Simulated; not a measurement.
Program: an electronic-structure code.

Input file:

```yaml
crystal:
  periodic: [false, false, false]
  atoms:
    - { symbol: Al, position_ang: [0.315659, 0.079281, -0.023271] }
    - { symbol: O, position_ang: [0.615877, -0.301175, 1.626891] }
    - { symbol: H, position_ang: [-0.047897, -0.573642, 2.277377] }
    - { symbol: H, position_ang: [1.56991, 0.501622, -0.896463] }
    - { symbol: "N", position_ang: [-1.309217, 0.013978, -0.756732] }
    - { symbol: H, position_ang: [-2.187985, -0.241304, -0.301638] }
    - { symbol: H, position_ang: [-1.485345, 0.23984, -1.738762] }
basis:
  gaussian: { orbitals: def2-SVP }
hamiltonian:
  xc: pbe
  dispersion: d4
neb:
  order_check: false
  images: 0
  f_tol: 0.05
  max_iterations: 8
  final_atoms:
    - { symbol: Al, position_ang: [0.65316758, -0.26345232, -1.10932646] }
    - { symbol: O, position_ang: [1.10029176, 0.06689305, 0.58650355] }
    - { symbol: H, position_ang: [-1.04228022, 0.17634112, 0.75147868] }
    - { symbol: H, position_ang: [2.03982617, 0.10411807, 0.83811373] }
    - { symbol: "N", position_ang: [-1.36629293, -0.07794565, -0.19837493] }
    - { symbol: H, position_ang: [-1.91795299, -0.94594026, -0.13252004] }
    - { symbol: H, position_ang: [-1.99575736, 0.65858598, -0.54847254] }
  initial_path:
    images:
      - { positions_ang: [[0.315659, 0.079281, -0.023271], [0.615877, -0.301175, 1.626891], [-0.047897, -0.573642, 2.277377], [1.56991, 0.501622, -0.896463], [-1.309217, 0.013978, -0.756732], [-2.187985, -0.241304, -0.301638], [-1.485345, 0.23984, -1.738762]] }
      - { positions_ang: [[0.21081394, 0.04757968, -0.01673025], [0.8376049, -0.20043619, 1.58690343], [0.08920343, -0.45846561, 2.13863565], [1.62895228, 0.30902981, -0.5276736], [-1.42844321, 0.01203175, -0.82251267], [-2.24772817, -0.4193432, -0.47287574], [-1.61940117, 0.42820376, -1.69834482]] }
      - { positions_ang: [[0.10596889, 0.01587837, -0.01018951], [1.0593328, -0.09969737, 1.54691587], [0.22630386, -0.34328921, 1.99989431], [1.68799457, 0.11643762, -0.15888421], [-1.54766943, 0.01008549, -0.88829334], [-2.30747134, -0.5973824, -0.64411347], [-1.75345735, 0.61656751, -1.65792765]] }
      - { positions_ang: [[0.00112383, -0.01582295, -0.00364876], [1.28106069, 0.00104144, 1.5069283], [0.36340429, -0.22811282, 1.86115296], [1.74703685, -0.07615457, 0.20990519], [-1.66689564, 0.00813924, -0.95407401], [-2.36721451, -0.77542161, -0.81535121], [-1.88751352, 0.80493127, -1.61751047]] }
      - { positions_ang: [[0.21847175, -0.09836607, -0.37220799], [1.22080438, 0.02299197, 1.20012005], [-0.10515721, -0.09329484, 1.49126153], [1.84463329, -0.01606369, 0.41930803], [-1.56669474, -0.02055572, -0.70217431], [-2.21746067, -0.83226116, -0.58774082], [-1.9235948, 0.75614951, -1.2611645]] }
      - { positions_ang: [[0.43581966, -0.1809092, -0.74076722], [1.16054807, 0.04494251, 0.8933118], [-0.57371872, 0.04152314, 1.12137011], [1.94222973, 0.04402719, 0.62871088], [-1.46649383, -0.04925068, -0.45027462], [-2.06770683, -0.88910071, -0.36013043], [-1.95967608, 0.70736774, -0.90481852]] }
      - { positions_ang: [[0.65316758, -0.26345232, -1.10932646], [1.10029176, 0.06689305, 0.58650355], [-1.04228022, 0.17634112, 0.75147868], [2.03982617, 0.10411807, 0.83811373], [-1.36629293, -0.07794565, -0.19837493], [-1.91795299, -0.94594026, -0.13252004], [-1.99575736, 0.65858598, -0.54847254]] }
```

Launched with:

```bash
$ dft run input.yaml --threads 1 --pin off --max-ram 2048MiB --backend cpu --events-out ev --progress --plain --runs-dir out
```

Question: What does the program answer?

Answer: The input was rejected before any iteration.

```
Error: 2 input errors — fix all and re-run
  1. invalid value for `neb.images`: must be ≥ 1; got 0
  2. invalid value for `neb.initial_path`: its number of entries is 7 where neb.images is 0 — a listed band holds both endpoints and every movable image in path order, neb.images + 2 = 2 entries, and is never re-spaced: set neb.images to 5, or list 2 entries
```

Cost: the PBE-D4/def2-SVP path search behind this (7 atoms in its input) lasted 0.04 s of wall time on one thread of Intel Xeon Platinum 8259CL (Skylake/Cascade Lake). The host was shared, and the program was a development build.
